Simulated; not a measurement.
# SiH3 (silyl radical): UHSE06/6-31G(d) (spherical functions)

What is the vertical ionisation energy of SiH3 (silyl radical) at UHSE06/6-31G* (spherical functions)? 

Program for the calculation: unnamed code.

61 further runs of the same task are left out: 61 set aside as unsound or not needed.

## Step 1: The structure to begin with

SiH3: 4 atoms, total charge 0, spin state doublet. As SMILES, `[SiH3]`. The shape is that of a GFN2-xTB optimisation.

Bond lengths: Si1–H2 1.449 Å, Si1–H3 1.449 Å, Si1–H4 1.448 Å. Angles: H2–Si1–H3 115.4°, H2–Si1–H4 115.4°, H3–Si1–H4 115.3°.

## Step 2: The energy at UHSE06/6-31G(d) (spherical functions)

in.yaml

```yaml
crystal:
  periodic: [false, false, false]
  atoms:
    - {symbol: Si, position_ang: [0.206560, -0.018900, -0.115090]}
    - {symbol: H, position_ang: [0.587110, 0.661780, 1.105640]}
    - {symbol: H, position_ang: [-0.194960, -1.401590, 0.043390]}
    - {symbol: H, position_ang: [-0.598710, 0.758710, -1.033940]}
basis:
  gaussian: {orbitals: 6-31G_st_-spherical.json}
magnetization: {spin_polarized: true, initial_magnetization: 1}
hamiltonian: {xc: {name: HSE06}}
accuracy: high
```

The basis set 6-31G* is read from a file made from the Basis Set Exchange's data (not shown).

The run is started by

```console
dft run in.yaml --threads 1 --pin off --max-ram 2610MiB --events-out events.jsonl --progress --plain --runs-dir runs
```

Log:

```text
Warning: RAYON_NUM_THREADS=1 ignored (pool sized by the plan → 1); use --threads N
Functional definition: HSE06
  name "HSE06"
  parameter a = 0.25
  parameter omega = 0.11/bohr
  exchange = pbe_x - a*pbe_x_sr(omega) + a*exact_x_sr(omega)
  correlation = pbe_c
451 factors; integrals over basis functions are off by at most 3.5e-9 eV
63 factors; integrals over basis functions are off by at most 8.6e-10 eV
mean field evaluation 1: about -7920.0775 eV, gradient 4.8e0 eV
mean field evaluation 2: about -7920.2763 eV, gradient 1.7e0 eV
mean field evaluation 4: about -7920.3002 eV, gradient 4.0e-1 eV
mean field evaluation 8: about -7920.3885 eV, gradient 2.2e-2 eV
mean field evaluation 16: about -7920.3885 eV, gradient 2.5e-6 eV
mean field -7920.38852426 eV, -291.0689096342 hartree, gradient 7.6e-8 eV, S^2 0.753159; 0 other end points of the search recorded, 0 dependent functions left out
reference -7920.38852733 eV, -291.0689097474 hartree; 9, 8 occupied and 15, 16 virtual orbitals, 451 factors
Total energy: -7920.38852733 eV, -291.0689097474 hartree
```

It took 1.8 s on 1 thread of Arm Neoverse V2, shared host; peak memory 0.11 GiB.

## Step 3: The singlet cation, same level

run.yaml

```yaml
crystal:
  periodic: [false, false, false]
  atoms:
    - {symbol: Si, position_ang: [0.206560, -0.018900, -0.115090]}
    - {symbol: H, position_ang: [0.587110, 0.661780, 1.105640]}
    - {symbol: H, position_ang: [-0.194960, -1.401590, 0.043390]}
    - {symbol: H, position_ang: [-0.598710, 0.758710, -1.033940]}
basis:
  gaussian:
    orbitals: 6-31G_st_-spherical.json
total_charge: 1
magnetization:
  spin_polarized: false
hamiltonian:
  xc: {name: HSE06}
accuracy: high
```

The basis set 6-31G* is read from a file made from the Basis Set Exchange's data (not shown).

The run is started by

```console
dft run run.yaml --threads 1 --pin off --max-ram 2610MiB --events-out events.jsonl --progress --plain --runs-dir runs
```

Log, shortened:

```text
Warning: RAYON_NUM_THREADS=1 ignored (pool sized by the plan → 1); use --threads N
[... 6 set-up lines as earlier in the session ...]
451 factors; integrals over basis functions are off by at most 3.5e-9 eV
63 factors; integrals over basis functions are off by at most 8.6e-10 eV
mean field evaluation 1: about -7911.4716 eV, gradient 9.7e0 eV
mean field evaluation 2: about -7911.8325 eV, gradient 3.5e0 eV
mean field evaluation 4: about -7911.8856 eV, gradient 8.1e-2 eV
mean field evaluation 8: about -7911.8812 eV, gradient 2.8e-4 eV
mean field -7911.88119330 eV, -290.7562709883 hartree, gradient 2.0e-8 eV, S^2 0.000000; 0 other end points of the search recorded, 0 dependent functions left out
reference -7911.88119601 eV, -290.7562710876 hartree; 8, 8 occupied and 16, 16 virtual orbitals, 451 factors
Total energy: -7911.88119601 eV, -290.7562710876 hartree
```

It took 0.85 s on 1 thread of Arm Neoverse V2, shared host.

## Step 4: Outcome

Level: UHSE06/6-31G* (spherical functions).

| quantity | value |
| --- | --- |
| doublet SiH3: total energy | -291.06891 Eh |
| doublet SiH3: ⟨S²⟩ | 0.753 |
| singlet cation: total energy | -290.75627 Eh |
| vertical ionisation energy (to the singlet cation) | 8.507 eV |

**Reading.** The vertical ionisation energy comes to 8.51 eV (821 kJ/mol). 
